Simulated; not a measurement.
Species: Si, charge 0, triplet.

Quantity: first ionisation energy (Si+ (doublet) against Si (triplet)), in eV. Radicals and triplets start from unrestricted determinants; spin-orbit coupling is neglected. CBS(X,Y): correlation extrapolated as X^-3, Hartree-Fock from the larger set. A bracket is a step between two methods taken in the basis named. The functionals are non-relativistic, so their misses hold any scalar relativity. Double hybrids freeze cores in their MP2 part. 'core' is core correlation in cc-pwCVTZ (1s frozen past Ne), 'X2C' scalar relativity in cc-pVTZ-DK, both at CCSD(T). Full CI freezes restricted core orbitals, also for open shells; the composite that ends in it estimates full CI at the basis-set limit.

Measured: 8.15 eV (NIST values in pymatgen's periodic table), between the lowest fine-structure levels.

### Question
How far off this value is PBE/def2-TZVPD, in which direction, and which of these levels come nearer: B3LYP/def2-TZVPD, PBE0/def2-TZVPD, B2PLYP/def2-TZVPD, CCSD(T)/CBS(aug-cc-pV(T+d)Z,aug-cc-pV(Q+d)Z) + core + X2C?

### Answer
PBE gives 8.19 eV, 0.04 eV above it. Errors of the others: B3LYP/def2-TZVPD -0.04; PBE0/def2-TZVPD 0.07; B2PLYP/def2-TZVPD -0.14; CCSD(T)/CBS(aug-cc-pV(T+d)Z,aug-cc-pV(Q+d)Z) + core + X2C -0.01; CCSD(T)/CBS(aug-cc-pV(T+d)Z,aug-cc-pV(Q+d)Z) + [FCI - CCSD(T)]/aug-cc-pV(Q+d)Z + core + X2C 0.00 eV. Nearer than PBE: CCSD(T)/CBS(aug-cc-pV(T+d)Z,aug-cc-pV(Q+d)Z) + core + X2C, CCSD(T)/CBS(aug-cc-pV(T+d)Z,aug-cc-pV(Q+d)Z) + [FCI - CCSD(T)]/aug-cc-pV(Q+d)Z + core + X2C.
